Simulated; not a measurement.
I need a rigid scan of one bond length of C₃H₅S, SMILES S[C]1CC1. Use the program's Python interface. Level of theory (for the species named): r2SCAN, def2-SVP basis, multiplicity 2.

```xyz
9

S     1.8190   -0.4225   -1.0333
C     0.0088   -0.1280   -1.0512
C    -0.6767   -0.6377    0.2092
C    -0.4331    0.8484    0.0303
H     2.0382   -0.2917    0.3518
H    -0.0317   -1.1199    0.9737
H    -1.7352   -0.9359    0.0585
H    -1.3488    1.4213   -0.2254
H     0.3594    1.2661    0.6864
```

The script, `c3h5s.py`:
```python
'''Stretching a bond of C3H5S, the rest held rigid.'''

import dft as az
import numpy as np

BASIS = 'def2-SVP'
FUNCTIONAL = 'r2scan'

geometry_ang = [
    ('S', [1.819, -0.4225, -1.0333]),
    ('C', [0.0088, -0.128, -1.0512]),
    ('C', [-0.6767, -0.6377, 0.2092]),
    ('C', [-0.4331, 0.8484, 0.0303]),
    ('H', [2.0382, -0.2917, 0.3518]),
    ('H', [-0.0317, -1.1199, 0.9737]),
    ('H', [-1.7352, -0.9359, 0.0585]),
    ('H', [-1.3488, 1.4213, -0.2254]),
    ('H', [0.3594, 1.2661, 0.6864]),
]
mol = az.Crystal.molecule()
for symbol, xyz in geometry_ang:
    mol = mol.atom(symbol, xyz)

symbols = [site.symbol for site in mol.cartesian_sites]
start = np.array([site.position_ang for site in mol.cartesian_sites])
axis = (start[0] - start[1]) / np.linalg.norm(start[0] - start[1])
moving = [0, 4]
lengths, energies = [1.56, 1.69, 1.83, 2.02, 2.29, 2.75, 3.3, 4.03], []
for length in lengths:
    xyz = start.copy()
    xyz[moving] += (length - np.linalg.norm(start[0] - start[1])) * axis
    point = az.Crystal.molecule()
    for symbol, place in zip(symbols, xyz):
        point = point.atom(symbol, place.tolist())
    calculation = (
        point.calculation()
        .basis(gaussian=BASIS)
        .functional(FUNCTIONAL)
        .spin('collinear', total=1)
    )
    r = calculation.run(threads=1).report
    energies.append(r['free_energy_ev'])
    print(f'r = {length:6.3f} A  E = {energies[-1]:.5f} eV  <S^2> = {abs(r["mean_field"]["state"]["spin_squared"]):.3f}')

print('energy above the lowest point (eV):', [round(e - min(energies), 3) for e in energies])
```

`python c3h5s.py` gives:
```text
r =  1.560 A  E = -14014.84723 eV  <S^2> = 0.758
r =  1.690 A  E = -14015.63470 eV  <S^2> = 0.756
r =  1.830 A  E = -14015.82881 eV  <S^2> = 0.756
r =  2.020 A  E = -14015.57157 eV  <S^2> = 0.756
r =  2.290 A  E = -14014.86202 eV  <S^2> = 0.755
r =  2.750 A  E = -14013.72080 eV  <S^2> = 0.845
r =  3.300 A  E = -14013.15695 eV  <S^2> = 1.116
r =  4.030 A  E = -14012.94431 eV  <S^2> = 1.205
energy above the lowest point (eV): [0.982, 0.194, 0.0, 0.257, 0.967, 2.108, 2.672, 2.884]
```

Notes:
- Total energies depend on the basis set; only differences at equal settings carry meaning.
- The rest of the molecule is held rigid at a force-field or estimated start geometry, and the basis set is modest; single-reference methods fail as a bond breaks.
- The species is open-shell (spin multiplicity 2).
- The expectation value of S² is noticeably off S(S+1) in at least one run, so that state is spin-contaminated.
- Run time: 2.8 min on 1 thread of Intel(R) Xeon(R) Processor @ 2.30GHz, with other jobs on the host, peak memory 0.34 GiB.
